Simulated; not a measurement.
in.yaml

```yaml
crystal:
  periodic: [false, false, false]
  atoms:
    - {symbol: Ti, position_ang: [0.000000, 0.000000, 0.428227]}
    - {symbol: C, position_ang: [0.000000, 0.000000, -1.377676]}
    - {symbol: H, position_ang: [0.000000, -0.923604, -1.959977]}
    - {symbol: H, position_ang: [0.000000, 0.923604, -1.959977]}
basis:
  gaussian: {orbitals: STO-3G}
total_charge: 1
magnetization: {spin_polarized: false, initial_magnetization: 1}
correlation: {method: fic_mrcisd_q_relaxed, electrons: outside_noble_gas, active_space: {window: {electrons: 1, orbitals: 2}, states: [{multiplicity: 2, weights: [1, 1, 0.5]}], root: 2}}
scf: {lower_state_search: light}
```

```sh
$ dft run in.yaml --threads 1 --pin off --events-out ev --progress --plain --max-ram 2393MiB
```

Output:

```
499 factors; integrals over basis functions are off by at most 1.7e-7 eV
mean field evaluation 1: about -23880.9536 eV, gradient 4.9e1 eV
mean field evaluation 2: about -23880.9850 eV, gradient 4.9e1 eV
mean field evaluation 4: about -23890.8790 eV, gradient 1.2e1 eV
mean field evaluation 8: about -23891.5223 eV, gradient 7.8e-2 eV
mean field evaluation 16: about -23880.9536 eV, gradient 4.9e1 eV
mean field evaluation 32: about -23891.0409 eV, gradient 2.3e-6 eV
mean field evaluation 64: about -23889.2998 eV, gradient 1.2e0 eV
mean field evaluation 96: about -23891.0442 eV, gradient 7.8e-3 eV
mean field evaluation 128: about -23891.4923 eV, gradient 7.8e-2 eV
mean field -23891.51890227 eV, -877.9971254051 hartree, gradient 2.3e-6 eV, S^2 0.750000; 8 other end points of the search recorded, 0 dependent functions left out
reference -23891.51890227 eV, -877.9971254051 hartree; 15, 14 occupied and 10, 11 virtual orbitals, 499 factors
Error: 3 states are sought, and the space of determinants holds 2 states of this symmetry and spin
```

The run gave no result to rely on (stopped by an error).

Ran on 1 thread of Arm Neoverse V1, shared host: 0.81 s wall, 0.19 GiB peak host memory.
